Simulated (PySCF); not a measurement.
PySCF input for CH₃O, SMILES C[O], multiplicity 2, PBE/def2-TZVPD. Coordinates come from a B3LYP-D3(BJ)/def2-TZVP optimisation. A frequency run showed that this geometry is not a minimum. The isomer is the one that the SMILES or the coordinates give; other isomers of the formula were not compared.

```python
import numpy as np
from pyscf import gto, scf, dft, lo
from pyscf.data import radii
from pyscf.prop.polarizability import uks as pol

mol = gto.M(
    atom='''
    C     0.01319498    0.57255253   -0.00000000
    O     0.00475537   -0.79058998   -0.00000000
    H    -0.56501995    0.93219422    0.86928803
    H    -0.56501996    0.93219423   -0.86928801
    H     1.01282709    1.02501619   -0.00000000
    ''',
    basis='def2-TZVPD',
    charge=0,
    spin=1,
    max_memory=1600,
    verbose=4,
)
mf = dft.UKS(mol, xc='pbe').density_fit(auxbasis='def2-universal-jkfit')
mf.grids.level = 3
mf.conv_tol = 1e-10
mf.max_cycle = 100
mf.kernel()
fine, coarse = mf.grids, dft.Grids(mol).set(level=1).build(with_non0tab=True)
for _ in range(3):  # follow internal instabilities
    mf.grids = coarse
    mo, _, stable, _ = mf.stability(return_status=True, nroots=4)
    mf.grids = fine
    if stable:
        break
    mf.kernel(mf.make_rdm1(mo, mf.mo_occ))
mf.analyze()

dm = mf.make_rdm1()
dma, dmb = (dm[0], dm[1]) if dm.ndim == 3 else (dm / 2, dm / 2)
S, Zs, sl = mol.intor('int1e_ovlp'), mol.atom_charges(), mol.aoslice_by_atom()[:, 2:]
def atom_sum(d, blocks=sl):
    return np.array([d[p0:p1].sum() for p0, p1 in blocks])
pop = {'Mulliken': (atom_sum(np.diag(dma @ S)), atom_sum(np.diag(dmb @ S)))}
for name, c in (('lowdin', lo.orth_ao(mol, 'lowdin', pre_orth_ao=None)), ('meta_lowdin', lo.orth_ao(mol, 'meta_lowdin'))):
    c = S @ c
    pop[name] = (atom_sum(np.diag(c.T @ dma @ c)), atom_sum(np.diag(c.T @ dmb @ c)))

for name, (a, b) in pop.items():
    print(name, 'charges', (Zs - a - b).round(4), 'spin', (a - b).round(4))
PS, RS = (dma + dmb) @ S, (dma - dmb) @ S
mayer = np.array([[(PS[a:b, c:d] * PS[c:d, a:b].T + RS[a:b, c:d] * RS[c:d, a:b].T).sum() for c, d in sl] for a, b in sl])
c = S @ lo.orth_ao(mol, 'lowdin', pre_orth_ao=None)
wa, wb = c.T @ dma @ c, c.T @ dmb @ c
wiberg = np.array([[2 * (wa[a:b, e:f]**2 + wb[a:b, e:f]**2).sum() for e, f in sl] for a, b in sl])
for i in range(mol.natm):
    for j in range(i):
        if max(mayer[i, j], wiberg[i, j]) > 0.1:
            print(f'bond order {mol.atom_symbol(j)}{j + 1}-{mol.atom_symbol(i)}{i + 1}: Mayer {mayer[i, j]:.3f}, Wiberg (Lowdin) {wiberg[i, j]:.3f}')
# multipoles about the centre of nuclear charge
Zn = np.array([gto.charge(mol.atom_pure_symbol(i)) for i in range(mol.natm)])
O = Zn @ mol.atom_coords() / Zn.sum()
R = mol.atom_coords() - O
with mol.with_common_orig(O):
    r, rr = mol.intor('int1e_r'), mol.intor('int1e_rr').reshape(3, 3, mol.nao, mol.nao)
dip = (Zs @ R - np.einsum('xij,ij->x', r, dma + dmb)) * 2.541746473
q2 = np.einsum('a,ax,ay->xy', Zs, R, R) - np.einsum('xyij,ij->xy', rr, dma + dmb)
quad = (1.5 * q2 - 0.5 * np.trace(q2) * np.eye(3)) * 1.3450342
print('dipole / D', dip.round(4), 'traceless quadrupole (Buckingham) / D A', quad.round(4))
# charges fitted to the electrostatic potential on shells of 1.4 to 2.0 van der Waals radii
rv = radii.VDW[Zn]
leb = dft.LebedevGrid.MakeAngularGrid(50)[:, :3]
pts = np.vstack([p for s in (1.4, 1.6, 1.8, 2.0) for i in range(mol.natm) for p in [mol.atom_coord(i) + s * rv[i] * leb]
                 for p in [p[(np.linalg.norm(p[:, None] - mol.atom_coords(), axis=2) >= s * rv - 1e-6).all(1)]]])
A = 1 / np.linalg.norm(pts[:, None] - mol.atom_coords(), axis=2)
V = A @ Zs - np.hstack([np.einsum('gij,ij->g', mol.intor('int1e_grids', grids=p), dma + dmb) for p in np.array_split(pts, 40)])
n = mol.natm
esp = np.linalg.solve(np.block([[A.T @ A, np.ones((n, 1))], [np.ones((1, n)), np.zeros((1, 1))]]), np.r_[A.T @ V, mol.charge])[:n]
print('ESP charges', esp.round(4))
p = pol.Polarizability(mf)
p.max_cycle_cphf = 60
try:
    alpha = p.polarizability()
except RuntimeError as err:
    print('polarisability failed:', err)
```

Log of the run:

```
PySCF version 2.14.0

[INPUT] verbose = 4
[INPUT] num. atoms = 5
[INPUT] num. electrons = 17
[INPUT] charge = 0
[INPUT] spin (= nelec alpha-beta = 2S) = 1
[INPUT] symmetry False subgroup None
[INPUT] Mole.unit = angstrom
[INPUT] Symbol           X                Y                Z      unit          X                Y                Z       unit  Magmom
[INPUT]  1 C      0.013194980000   0.572552530000   0.000000000000 AA    0.024934898419   1.081967473627   0.000000000000 Bohr   0.0
[INPUT]  2 O      0.004755370000  -0.790589980000   0.000000000000 AA    0.008986346921  -1.493998539025   0.000000000000 Bohr   0.0
[INPUT]  3 H     -0.565019950000   0.932194220000   0.869288030000 AA   -1.067732960415   1.761591770703   1.642716300063 Bohr   0.0
[INPUT]  4 H     -0.565019960000   0.932194230000  -0.869288010000 AA   -1.067732979313   1.761591789600  -1.642716262268 Bohr   0.0
[INPUT]  5 H      1.012827090000   1.025016190000   0.000000000000 AA    1.913965811640   1.936999872345   0.000000000000 Bohr   0.0

nuclear repulsion = 34.4154752010711
number of shells = 42
number of NR pGTOs = 140
number of NR cGTOs = 104
basis = def2-TZVPD
ecp = {}


[settings echo left out]
init E= -114.962598189388
  alpha nocc = 9  HOMO = -0.316270513133354  LUMO = -0.0163585221824505
  beta  nocc = 8  HOMO = -0.323516511451388  LUMO = -0.31627051313335

WARN: HOMO -0.316270513133354 >= LUMO -0.31627051313335

cycle= 1 E= -114.889528612461  delta_E= 0.0731  |g|= 0.395  |ddm|= 1.09
  alpha nocc = 9  HOMO = -0.0791780085428258  LUMO = -0.00728306043545857
  beta  nocc = 8  HOMO = -0.066893183083411  LUMO = -0.0617360221654713
  HOMO = -0.0668931830834  LUMO = -0.0617360221655  gap/eV = 0.14033
cycle= 2 E= -114.590691021283  delta_E= 0.299  |g|= 0.93  |ddm|= 0.861
  alpha nocc = 9  HOMO = -0.230938404840558  LUMO = -0.00414823346593352
  beta  nocc = 8  HOMO = -0.216200667563498  LUMO = -0.20090047139894
  HOMO = -0.216200667563  LUMO = -0.200900471399  gap/eV = 0.41634
[...]
MO #90  energy= 4.48081371131945   | 4.49478394136188   occ= 0 | 0
MO #91  energy= 4.98581545604943   | 5.05994677002396   occ= 0 | 0
MO #92  energy= 5.01205451124411   | 5.08066787188787   occ= 0 | 0
MO #93  energy= 5.22400155476626   | 5.27408560643216   occ= 0 | 0
MO #94  energy= 5.23653698956797   | 5.28008501484651   occ= 0 | 0
MO #95  energy= 5.68811314569496   | 5.73476625670814   occ= 0 | 0
MO #96  energy= 5.72640858658307   | 5.7497487123397    occ= 0 | 0
MO #97  energy= 5.93203963433387   | 5.95945453692332   occ= 0 | 0
MO #98  energy= 6.27656314365248   | 6.36291961160705   occ= 0 | 0
MO #99  energy= 6.27913059801836   | 6.37726302458635   occ= 0 | 0
MO #100 energy= 6.57924317857251   | 6.62884853331153   occ= 0 | 0
MO #101 energy= 6.61794388763408   | 6.66123612838033   occ= 0 | 0
MO #102 energy= 6.96766256803292   | 6.99811409932102   occ= 0 | 0
MO #103 energy= 22.2110581319834   | 22.2112898361      occ= 0 | 0
MO #104 energy= 43.3558021299928   | 43.3797717553306   occ= 0 | 0

To work with the spin densities directly, `use mulliken_meta_spin()` only printing them here.

 ** Mulliken spin pop alpha/beta on meta-lowdin orthogonal AOs **
 ** Mulliken Spin Density (per AO)  **
spin_pop of  0 C 1s       -0.00000
spin_pop of  0 C 2s       -0.00673
spin_pop of  0 C 3s       -0.00005
spin_pop of  0 C 4s       -0.00002
spin_pop of  0 C 5s       -0.00002
spin_pop of  0 C 6s       -0.00000
spin_pop of  0 C 2px      -0.00590
spin_pop of  0 C 2py      -0.01765
spin_pop of  0 C 2pz       0.01519
spin_pop of  0 C 3px       0.00002
spin_pop of  0 C 3py      -0.00011
spin_pop of  0 C 3pz       0.00053
spin_pop of  0 C 4px      -0.00000
spin_pop of  0 C 4py       0.00003
spin_pop of  0 C 4pz       0.00016
spin_pop of  0 C 3dxy     -0.00046
spin_pop of  0 C 3dyz      0.00209
spin_pop of  0 C 3dz^2    -0.00002
spin_pop of  0 C 3dxz     -0.00002
spin_pop of  0 C 3dx2-y2   -0.00007
spin_pop of  0 C 4dxy     -0.00011
spin_pop of  0 C 4dyz      0.00003
spin_pop of  0 C 4dz^2    -0.00000
spin_pop of  0 C 4dxz      0.00008
spin_pop of  0 C 4dx2-y2   -0.00002
spin_pop of  0 C 5dxy     -0.00020
spin_pop of  0 C 5dyz      0.00010
spin_pop of  0 C 5dz^2    -0.00001
spin_pop of  0 C 5dxz      0.00000
spin_pop of  0 C 5dx2-y2   -0.00003
spin_pop of  0 C 4f-3      0.00002
spin_pop of  0 C 4f-2      0.00001
spin_pop of  0 C 4f-1      0.00002
spin_pop of  0 C 4f+0      0.00000
spin_pop of  0 C 4f+1      0.00003
spin_pop of  0 C 4f+2      0.00001
spin_pop of  0 C 4f+3      0.00000
spin_pop of  1 O 1s       -0.00001
spin_pop of  1 O 2s        0.00955
spin_pop of  1 O 3s       -0.00053
spin_pop of  1 O 4s       -0.00003
spin_pop of  1 O 5s        0.00002
spin_pop of  1 O 6s        0.00001
spin_pop of  1 O 2px       0.00421
spin_pop of  1 O 2py       0.01145
spin_pop of  1 O 2pz       0.83533
spin_pop of  1 O 3px      -0.00071
spin_pop of  1 O 3py      -0.00001
spin_pop of  1 O 3pz       0.00114
spin_pop of  1 O 4px       0.00000
spin_pop of  1 O 4py       0.00001
spin_pop of  1 O 4pz       0.00002
spin_pop of  1 O 5px      -0.00002
spin_pop of  1 O 5py      -0.00003
spin_pop of  1 O 5pz       0.00015
spin_pop of  1 O 3dxy      0.00007
spin_pop of  1 O 3dyz      0.00066
spin_pop of  1 O 3dz^2     0.00020
spin_pop of  1 O 3dxz      0.00001
spin_pop of  1 O 3dx2-y2    0.00008
spin_pop of  1 O 4dxy      0.00001
spin_pop of  1 O 4dyz      0.00005
spin_pop of  1 O 4dz^2     0.00005
spin_pop of  1 O 4dxz     -0.00000
spin_pop of  1 O 4dx2-y2    0.00002
spin_pop of  1 O 5dxy     -0.00005
spin_pop of  1 O 5dyz     -0.00000
spin_pop of  1 O 5dz^2     0.00001
spin_pop of  1 O 5dxz     -0.00000
spin_pop of  1 O 5dx2-y2    0.00001
spin_pop of  1 O 4f-3      0.00000
spin_pop of  1 O 4f-2      0.00000
spin_pop of  1 O 4f-1     -0.00007
spin_pop of  1 O 4f+0     -0.00001
spin_pop of  1 O 4f+1      0.00001
spin_pop of  1 O 4f+2      0.00003
spin_pop of  1 O 4f+3     -0.00000
spin_pop of  2 H 1s        0.07672
spin_pop of  2 H 2s        0.00019
spin_pop of  2 H 3s        0.00002
spin_pop of  2 H 2px       0.00009
spin_pop of  2 H 2py       0.00003
spin_pop of  2 H 2pz       0.00001
spin_pop of  2 H 3px       0.00005
spin_pop of  2 H 3py       0.00001
spin_pop of  2 H 3pz       0.00006
spin_pop of  3 H 1s        0.07672
spin_pop of  3 H 2s        0.00019
spin_pop of  3 H 3s        0.00002
spin_pop of  3 H 2px       0.00009
spin_pop of  3 H 2py       0.00003
spin_pop of  3 H 2pz       0.00001
spin_pop of  3 H 3px       0.00005
spin_pop of  3 H 3py       0.00001
spin_pop of  3 H 3pz       0.00006
spin_pop of  4 H 1s       -0.00286
spin_pop of  4 H 2s       -0.00004
spin_pop of  4 H 3s       -0.00001
spin_pop of  4 H 2px       0.00002
spin_pop of  4 H 2py      -0.00006
spin_pop of  4 H 2pz       0.00011
spin_pop of  4 H 3px      -0.00002
spin_pop of  4 H 3py      -0.00007
spin_pop of  4 H 3pz       0.00008
 ** Mulliken Spin Density (per atom)  **
spin density of  0 C =     -0.01311
spin density of  1 O =      0.86161
spin density of  2 H =      0.07718
spin density of  3 H =      0.07718
spin density of  4 H =     -0.00286
 ** Mulliken pop alpha/beta on meta-lowdin orthogonal AOs **
 ** Mulliken pop       alpha | beta **
pop of  0 C 1s        0.99992 | 0.99993
pop of  0 C 2s        0.50390 | 0.51062
pop of  0 C 3s        0.00246 | 0.00251
pop of  0 C 4s        0.00040 | 0.00042
pop of  0 C 5s        0.00001 | 0.00003
pop of  0 C 6s        0.00004 | 0.00004
pop of  0 C 2px       0.56736 | 0.57326
pop of  0 C 2py       0.40426 | 0.42191
pop of  0 C 2pz       0.56061 | 0.54542
pop of  0 C 3px       0.00162 | 0.00160
pop of  0 C 3py       0.00332 | 0.00343
pop of  0 C 3pz       0.00158 | 0.00105
pop of  0 C 4px       0.00023 | 0.00023
pop of  0 C 4py       0.00031 | 0.00028
pop of  0 C 4pz       0.00021 | 0.00005
pop of  0 C 3dxy      0.00302 | 0.00348
pop of  0 C 3dyz      0.00209 | 0.00000
pop of  0 C 3dz^2     0.00037 | 0.00039
pop of  0 C 3dxz      0.00055 | 0.00057
pop of  0 C 3dx2-y2    0.00062 | 0.00069
pop of  0 C 4dxy      0.00014 | 0.00025
pop of  0 C 4dyz      0.00003 | 0.00000
pop of  0 C 4dz^2     0.00014 | 0.00014
pop of  0 C 4dxz      0.00015 | 0.00007
pop of  0 C 4dx2-y2    0.00014 | 0.00017
pop of  0 C 5dxy      0.00034 | 0.00054
pop of  0 C 5dyz      0.00011 | 0.00001
pop of  0 C 5dz^2     0.00008 | 0.00009
pop of  0 C 5dxz      0.00008 | 0.00007
pop of  0 C 5dx2-y2    0.00005 | 0.00009
pop of  0 C 4f-3      0.00055 | 0.00054
pop of  0 C 4f-2      0.00003 | 0.00001
pop of  0 C 4f-1      0.00025 | 0.00022
pop of  0 C 4f+0      0.00001 | 0.00001
pop of  0 C 4f+1      0.00051 | 0.00049
pop of  0 C 4f+2      0.00001 | 0.00000
pop of  0 C 4f+3      0.00004 | 0.00003
pop of  1 O 1s        0.99996 | 0.99997
pop of  1 O 2s        0.90034 | 0.89079
pop of  1 O 3s        0.00287 | 0.00340
pop of  1 O 4s        0.00011 | 0.00014
pop of  1 O 5s        0.00014 | 0.00012
pop of  1 O 6s        0.00013 | 0.00012
pop of  1 O 2px       0.96440 | 0.96019
pop of  1 O 2py       0.71388 | 0.70243
pop of  1 O 2pz       0.97380 | 0.13848
pop of  1 O 3px       0.00272 | 0.00344
pop of  1 O 3py       0.00054 | 0.00055
pop of  1 O 3pz       0.00176 | 0.00062
pop of  1 O 4px       0.00002 | 0.00002
pop of  1 O 4py       0.00016 | 0.00015
pop of  1 O 4pz       0.00003 | 0.00002
pop of  1 O 5px       0.00023 | 0.00025
pop of  1 O 5py       0.00030 | 0.00033
pop of  1 O 5pz       0.00016 | 0.00001
pop of  1 O 3dxy      0.00076 | 0.00070
pop of  1 O 3dyz      0.00091 | 0.00025
pop of  1 O 3dz^2     0.00097 | 0.00077
pop of  1 O 3dxz      0.00001 | 0.00001
pop of  1 O 3dx2-y2    0.00230 | 0.00222
pop of  1 O 4dxy      0.00004 | 0.00003
pop of  1 O 4dyz      0.00006 | 0.00001
pop of  1 O 4dz^2     0.00015 | 0.00010
pop of  1 O 4dxz      0.00001 | 0.00001
pop of  1 O 4dx2-y2    0.00037 | 0.00036
pop of  1 O 5dxy      0.00011 | 0.00016
pop of  1 O 5dyz      0.00005 | 0.00005
pop of  1 O 5dz^2     0.00002 | 0.00001
pop of  1 O 5dxz      0.00001 | 0.00001
pop of  1 O 5dx2-y2    0.00005 | 0.00005
pop of  1 O 4f-3      0.00012 | 0.00012
pop of  1 O 4f-2      0.00000 | 0.00000
pop of  1 O 4f-1      0.00002 | 0.00008
pop of  1 O 4f+0      0.00001 | 0.00001
pop of  1 O 4f+1      0.00002 | 0.00001
pop of  1 O 4f+2      0.00004 | 0.00001
pop of  1 O 4f+3      0.00005 | 0.00005
pop of  2 H 1s        0.45790 | 0.38118
pop of  2 H 2s        0.00262 | 0.00243
pop of  2 H 3s        0.00142 | 0.00140
pop of  2 H 2px       0.00022 | 0.00012
pop of  2 H 2py       0.00043 | 0.00040
pop of  2 H 2pz       0.00032 | 0.00031
pop of  2 H 3px       0.00031 | 0.00025
pop of  2 H 3py       0.00064 | 0.00063
pop of  2 H 3pz       0.00024 | 0.00019
pop of  3 H 1s        0.45790 | 0.38118
pop of  3 H 2s        0.00262 | 0.00243
pop of  3 H 3s        0.00142 | 0.00140
pop of  3 H 2px       0.00022 | 0.00012
pop of  3 H 2py       0.00043 | 0.00040
pop of  3 H 2pz       0.00032 | 0.00031
pop of  3 H 3px       0.00031 | 0.00025
pop of  3 H 3py       0.00064 | 0.00063
pop of  3 H 3pz       0.00024 | 0.00019
pop of  4 H 1s        0.44256 | 0.44541
pop of  4 H 2s        0.00231 | 0.00235
pop of  4 H 3s        0.00141 | 0.00142
pop of  4 H 2px       0.00043 | 0.00041
pop of  4 H 2py       0.00043 | 0.00049
pop of  4 H 2pz       0.00017 | 0.00007
pop of  4 H 3px       0.00025 | 0.00027
pop of  4 H 3py       0.00068 | 0.00075
pop of  4 H 3pz       0.00038 | 0.00030
In total             9.00000 | 8.00000
 [note: PySCF takes these on meta-Lowdin orbitals]
 ** Mulliken atomic charges   ( Nelec_alpha | Nelec_beta ) **
charge of  0C =     -0.12420  (     3.05555      3.06865 )
charge of  1O =     -0.27370  (     4.56765      3.70604 )
charge of  2H =      0.14899  (     0.46409      0.38692 )
charge of  3H =      0.14899  (     0.46409      0.38692 )
charge of  4H =      0.09991  (     0.44861      0.45147 )
Dipole moment(X, Y, Z, Debye): -0.23145,  2.10357,  0.00000
Mulliken charges [-0.3477 -0.2638  0.2039  0.2039  0.2036] spin [-0.0117  0.8608  0.0798  0.0798 -0.0087]
lowdin charges [-0.243  -0.0339  0.1023  0.1023  0.0724] spin [ 0.1229  0.7773  0.051   0.051  -0.0023]
meta_lowdin charges [-0.1242 -0.2737  0.149   0.149   0.0999] spin [-0.0131  0.8616  0.0772  0.0772 -0.0029]
bond order C1-O2: Mayer 1.151, Wiberg (Lowdin) 2.398
bond order C1-H3: Mayer 0.903, Wiberg (Lowdin) 0.831
bond order O2-H3: Mayer 0.066, Wiberg (Lowdin) 0.236
bond order C1-H4: Mayer 0.903, Wiberg (Lowdin) 0.831
bond order O2-H4: Mayer 0.066, Wiberg (Lowdin) 0.236
bond order H3-H4: Mayer 0.009, Wiberg (Lowdin) 0.114
bond order C1-H5: Mayer 0.942, Wiberg (Lowdin) 0.879
bond order O2-H5: Mayer 0.029, Wiberg (Lowdin) 0.207
bond order H3-H5: Mayer 0.021, Wiberg (Lowdin) 0.112
bond order H4-H5: Mayer 0.021, Wiberg (Lowdin) 0.112
dipole / D [-0.2315  2.1036  0.    ] traceless quadrupole (Buckingham) / D A [[-0.0988 -0.3794 -0.    ]
 [-0.3794 -1.4816  0.    ]
 [-0.      0.      1.5804]]
ESP charges [ 0.1476 -0.2927  0.0662  0.0662  0.0127]
Isotropic polarizability 21.9688265409
Polarizability anisotropy 5.35402066302
```

The run converged.

Cost: about 20 core-seconds (a rough figure).
